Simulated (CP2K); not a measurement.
# USOS-MP2/MIDI (density fitting, minimax 0, ngrids 5, quadrature points 8) run of CH4BN− (SMILES [BH2-]N=C), part 2 of 2

CP2K 2026.2. The steps go on from the part before.

**3. The distorted shape**

The input, job.inp:

```
&GLOBAL
  PROJECT job
  RUN_TYPE ENERGY
  PRINT_LEVEL MEDIUM
&END
&FORCE_EVAL
  METHOD Quickstep
  &DFT
    BASIS_SET_FILE_NAME ./midi.basis
    POTENTIAL_FILE_NAME POTENTIAL
    AUTO_BASIS RI_AUX LARGE
    SORT_BASIS EXP
    CHARGE -1
    MULTIPLICITY 2
    UKS T
    &QS
      METHOD GAPW
      EPS_DEFAULT 1.0E-10
    &END
    ! plane-wave cutoff in Ry
    &MGRID
      CUTOFF 220
      REL_CUTOFF 40
      NGRIDS 5
    &END
    &POISSON
      PERIODIC NONE
      POISSON_SOLVER MULTIPOLE
    &END
    &SCF
      SCF_GUESS ATOMIC
      EPS_SCF 5.0E-07
      MAX_SCF 50
      &OT
        MINIMIZER DIIS
        PRECONDITIONER FULL_ALL
      &END
      &OUTER_SCF
        EPS_SCF 5.0E-07
        MAX_SCF 5
      &END
    &END
    ! exchange and correlation
    &XC
      &XC_FUNCTIONAL NONE
      &END
      &HF
        FRACTION 1
        &SCREENING
          EPS_SCHWARZ 1.0E-09
        &END
        &MEMORY
          MAX_MEMORY 1050
        &END
      &END
      &WF_CORRELATION
        &RI_SOS_MP2
          QUADRATURE_POINTS 8
        &END
        SCALE_S 1.3
        MEMORY 900
        &INTEGRALS
          ERI_METHOD OS
        &END
        &LOW_SCALING
        &END
      &END
    &END
    &PRINT
      &MOMENTS
        PERIODIC F
        REFERENCE COM
        MAX_MOMENT 1
      &END
      &MO_CUBES
        NLUMO 3
        NHOMO -1
        WRITE_CUBE F
      &END
      &HIRSHFELD OFF
      &END
    &END
  &END
  &SUBSYS
    &CELL
      ABC 13.7 12.6 12
      PERIODIC NONE
    &END
    &COORD
      B      6.030767     6.340695     5.464930
      N      6.904117     5.514660     6.053748
      C      8.038284     5.825388     6.672562
      H      4.985512     5.908422     5.005170
      H      6.179610     7.586805     5.328580
      H      8.714488     5.013195     6.966224
      H      8.339424     6.835735     6.994830
    &END
    &KIND B
      BASIS_SET MIDI
      POTENTIAL ALL
    &END
    &KIND N
      BASIS_SET MIDI
      POTENTIAL ALL
    &END
    &KIND C
      BASIS_SET MIDI
      POTENTIAL ALL
    &END
    &KIND H
      BASIS_SET MIDI
      POTENTIAL ALL
    &END
  &END
&END
```

Command:

```bash
OMP_NUM_THREADS=1 cp2k.psmp job.inp > job.out
```

Standard output:

```text
CP2K| version string:                                       CP2K version 2026.2
 CP2K| Input file name                                                   job.inp

 GLOBAL| Basis set file name                                        ./midi.basis
 GLOBAL| Potential file name                                           POTENTIAL
 GLOBAL| Coordinate file name                                      __STD_INPUT__
 GLOBAL| Method name                                                        CP2K
 GLOBAL| Project name                                                        job
 GLOBAL| Run type                                                         ENERGY
 GLOBAL| FFT library                                                       FFTW3
 GLOBAL| Diagonalization library                                       ScaLAPACK
 GLOBAL| Global print level                                               MEDIUM
 GLOBAL| Total number of message passing processes                             1
 GLOBAL| Number of threads for this process                                    1
 GLOBAL| CPU model name                                                  UNKNOWN

 CELL| Volume [angstrom^3]:                                          2071.440000
 CELL| Vector a [angstrom]:      13.700     0.000     0.000   |a| =    13.700000
 CELL| Vector b [angstrom]:       0.000    12.600     0.000   |b| =    12.600000
 CELL| Vector c [angstrom]:       0.000     0.000    12.000   |c| =    12.000000
 CELL| Angle (b,c), alpha [degree]:                                    90.000000
 CELL| Angle (a,c), beta  [degree]:                                    90.000000
 CELL| Angle (a,b), gamma [degree]:                                    90.000000
 CELL| Numerically orthorhombic:                                             YES
 CELL| Periodicity                                                          NONE

 GENERATE|  Preliminary Number of Bonds generated:                             0
 GENERATE|  Achieved consistency in connectivity generation.

 PW_GRID| Information for grid number                                          1
 PW_GRID| Cutoff [a.u.]                                                     17.0
 PW_GRID| spherical cutoff:                                                   NO
 PW_GRID|   Bounds   1              0      49                Points:          50
 PW_GRID|   Bounds   2              0      49                Points:          50
 PW_GRID|   Bounds   3              0      49                Points:          50
 PW_GRID| Volume element (a.u.^3)  0.1118         Volume (a.u.^3)     13978.7702
 PW_GRID| Grid span                                                    HALFSPACE

 DFT| Spin unrestricted (spin-polarized) Kohn-Sham calculation               UKS
 DFT| Multiplicity                                                             2
 DFT| Number of spin states                                                    2
 DFT| Charge                                                                  -1
 DFT| Self-interaction correction (SIC)                                       NO
 DFT| Cutoffs: density                                              1.000000E-10
 DFT|          gradient                                             1.000000E-10
 DFT|          tau                                                  1.000000E-10
 DFT|          cutoff_smoothing_range                               0.000000E+00
 DFT| XC density smoothing                                                  NONE
 DFT| XC derivatives                                                          PW

 FUNCTIONAL| NO EXCHANGE-CORRELATION FUNCTIONAL USED.

[... 304 lines left out ...]
  Step     Update method      Time    Convergence         Total energy    Change
[... 4 lines left out ...]
  Decoupling Energy:                                               0.0491467157
[... 3 lines left out ...]
  Decoupling Energy:                                               0.0497268678
[... 3 lines left out ...]
  Decoupling Energy:                                               0.0500582099
[... 3 lines left out ...]
  Decoupling Energy:                                               0.0502702119
[... 3 lines left out ...]
  Decoupling Energy:                                               0.0503558616
[... 3 lines left out ...]
  Decoupling Energy:                                               0.0503654988
[... 3 lines left out ...]
  Decoupling Energy:                                               0.0503802829
[... 3 lines left out ...]
  Decoupling Energy:                                               0.0503874573
[... 3 lines left out ...]
  Decoupling Energy:                                               0.0503887151
[... 3 lines left out ...]
  Decoupling Energy:                                               0.0503902661
[... 3 lines left out ...]
  Decoupling Energy:                                               0.0503913245
[... 3 lines left out ...]
  Decoupling Energy:                                               0.0503911518
[... 3 lines left out ...]
  Decoupling Energy:                                               0.0503913069
[... 3 lines left out ...]
  Decoupling Energy:                                               0.0503914143
[... 3 lines left out ...]
  Decoupling Energy:                                               0.0503913740
[... 3 lines left out ...]
  Decoupling Energy:                                               0.0503913869
[... 3 lines left out ...]
  Decoupling Energy:                                               0.0503913891
[... 13 lines left out ...]
  Core Hamiltonian energy:                                    -18.42696963069368
[... 1 line left out ...]
  Exchange-correlation energy:                                  0.00000000000000
[... 5 lines left out ...]
  Total energy:                                              -118.54984065081607
[... 2 lines left out ...]
  outer SCF loop converged in   1 iterations or   34 steps
[... 25 lines left out ...]
  Dipole moment [Debye]
[... 25 lines left out ...]
 OT| Eigensolver reached convergence in 119 iterations
[... 25 lines left out ...]
  MINIMAX_INFO| Minimax params (time grid, scaled):  Weights           Abscissas
[... 75 lines left out ...]
  RPA_LOW_SCALING_INFO| Info for time point   1
     Execution time (s):                                                     0.1
     Occupancy of D occ:                                      1.2E+03 / 100.000%
     Occupancy of D virt:                                     1.2E+03 / 100.000%
     Occupancy of 3c ints:                                    3.2E+05 /  99.960%
     Occupancy of M occ:                                      3.2E+05 / 100.000%
     Occupancy of M virt:                                     3.2E+05 / 100.000%

  RPA_LOW_SCALING_INFO| Info for time point   2
     Execution time (s):                                                     0.1
     Occupancy of D occ:                                      1.2E+03 / 100.000%
     Occupancy of D virt:                                     1.2E+03 / 100.000%
     Occupancy of 3c ints:                                    3.2E+05 /  99.960%
     Occupancy of M occ:                                      3.2E+05 / 100.000%
     Occupancy of M virt:                                     3.2E+05 / 100.000%

  RPA_LOW_SCALING_INFO| Info for time point   3
     Execution time (s):                                                     0.1
     Occupancy of D occ:                                      1.2E+03 / 100.000%
     Occupancy of D virt:                                     1.2E+03 / 100.000%
     Occupancy of 3c ints:                                    3.2E+05 /  99.960%
     Occupancy of M occ:                                      3.2E+05 / 100.000%
     Occupancy of M virt:                                     3.2E+05 / 100.000%

  RPA_LOW_SCALING_INFO| Info for time point   4
     Execution time (s):                                                     0.1
     Occupancy of D occ:                                      1.2E+03 / 100.000%
     Occupancy of D virt:                                     1.2E+03 / 100.000%
     Occupancy of 3c ints:                                    3.2E+05 /  99.960%
     Occupancy of M occ:                                      3.2E+05 / 100.000%
     Occupancy of M virt:                                     3.2E+05 / 100.000%

  RPA_LOW_SCALING_INFO| Info for time point   5
     Execution time (s):                                                     0.1
     Occupancy of D occ:                                      1.2E+03 / 100.000%
     Occupancy of D virt:                                     1.2E+03 / 100.000%
     Occupancy of 3c ints:                                    3.2E+05 /  99.960%
     Occupancy of M occ:                                      3.2E+05 / 100.000%
     Occupancy of M virt:                                     3.2E+05 / 100.000%

  RPA_LOW_SCALING_INFO| Info for time point   6
     Execution time (s):                                                     0.1
     Occupancy of D occ:                                      1.2E+03 / 100.000%
     Occupancy of D virt:                                     1.2E+03 / 100.000%
     Occupancy of 3c ints:                                    3.2E+05 /  99.960%
     Occupancy of M occ:                                      3.2E+05 / 100.000%
     Occupancy of M virt:                                     3.2E+05 / 100.000%

  RPA_LOW_SCALING_INFO| Info for time point   7
     Execution time (s):                                                     0.1
     Occupancy of D occ:                                      1.2E+03 / 100.000%
     Occupancy of D virt:                                     1.2E+03 / 100.000%
     Occupancy of 3c ints:                                    3.2E+05 /  99.960%
     Occupancy of M occ:                                      3.2E+05 / 100.000%
     Occupancy of M virt:                                     3.2E+05 / 100.000%

  RPA_LOW_SCALING_INFO| Info for time point   8
     Execution time (s):                                                     0.1
     Occupancy of D occ:                                      1.2E+03 / 100.000%
     Occupancy of D virt:                                     1.2E+03 / 100.000%
     Occupancy of 3c ints:                                    3.2E+05 /  99.960%
     Occupancy of M occ:                                      3.2E+05 / 100.000%
     Occupancy of M virt:                                     3.2E+05 / 100.000%

  Total MP2 Time=                                                       1.918591
  MP2 Energy SO component (singlet) =                          -0.18807124592350
  Scaling factor SO                 =                           1.30000000000000
  Second order perturbation energy  =                          -0.24449261970055

 ENERGY| Total FORCE_EVAL ( QS ) energy [hartree]           -118.794333270516617

 MEMORY| Estimated peak process memory [MiB]                                 747

 -------------------------------------------------------------------------------
 ----                             MULTIGRID INFO                            ----
 -------------------------------------------------------------------------------
 count for grid        1:           6550          cutoff [a.u.]          110.00
 count for grid        2:           1569          cutoff [a.u.]           36.67
 count for grid        3:           1038          cutoff [a.u.]           12.22
 count for grid        4:            131          cutoff [a.u.]            4.07
 count for grid        5:              0          cutoff [a.u.]            1.36
 total gridlevel count  :           9288

 -------------------------------------------------------------------------------
 -                                                                             -
 -                                T I M I N G                                  -
 -                                                                             -
 -------------------------------------------------------------------------------
 SUBROUTINE                       CALLS  ASD         SELF TIME        TOTAL TIME
                                MAXIMUM       AVERAGE  MAXIMUM  AVERAGE  MAXIMUM
 CP2K                                 1  1.0    0.032    0.032   24.459   24.459
 qs_energies                          1  2.0    0.000    0.000   24.018   24.018
 scf_env_do_scf                       1  3.0    0.000    0.000   20.197   20.197
 scf_env_do_scf_inner_loop           34  4.0    0.003    0.003   19.012   19.012
 fft_wrap_pw1pw2                    829  9.4    0.011    0.011   14.986   14.986
 fft_wrap_pw1pw2_110                277 10.1    0.108    0.108   13.809   13.809
 qs_ks_update_qs_env                 35  5.0    0.000    0.000   11.613   11.613
 rebuild_ks_matrix                   34  6.0    0.000    0.000   11.611   11.611
 qs_ks_build_kohn_sham_matrix        34  7.0    0.005    0.005   11.611   11.611
 fft3d_s                            830 11.3    8.389    8.389    8.402    8.402
 qs_rho_update_rho_low               35  5.0    0.001    0.001    8.340    8.340
 calculate_rho_elec                  70  6.0    0.356    0.356    8.329    8.329
 density_rs2pw                       70  7.0    0.004    0.004    7.590    7.590
 pw_gather_s                        453 10.6    5.310    5.310    5.310    5.310
 sum_up_and_integrate                34  8.0    0.000    0.000    5.091    5.091
 -------------------------------------------------------------------------------

 -------------------------------------------------------------------------------
```

Run time: 25 s. Hardware: 1 thread of Arm Neoverse V1, shared host; peak memory 0.73 GiB.

**4. Results**

What follows sums up all 2 parts.

At USOS-MP2/MIDI (density fitting, minimax 0, ngrids 5, quadrature points 8):

| quantity | value |
| --- | --- |
| first shape: total energy | -118.79710 Eh |
| first shape: HOMO energy (Hartree–Fock orbitals) (highest over α and β) | -0.54 eV |
| first shape: LUMO energy (Hartree–Fock orbitals) (lowest over α and β) | 9.79 eV |
| first shape: correlation energy | -243.9 mEh |
| first shape: ⟨S²⟩ of the reference determinant | 0.868 |
| distorted shape: total energy | -118.79433 Eh |
| distorted shape: HOMO energy (Hartree–Fock orbitals) (highest over α and β) | -0.76 eV |
| distorted shape: LUMO energy (Hartree–Fock orbitals) (lowest over α and β) | 9.76 eV |
| distorted shape: correlation energy | -244.5 mEh |
| distorted shape: ⟨S²⟩ of the reference determinant | 0.844 |
| energy change with the atoms displaced | 0.075 eV |

What this shows: With the atoms displaced the energy rises by 0.08 eV (1.7 kcal/mol). The first shape isn't relaxed at this level, so the change isn't measured from a minimum. ⟨S²⟩ (first shape) is 0.87 where a pure doublet has 0.75: the reference is spin-contaminated.
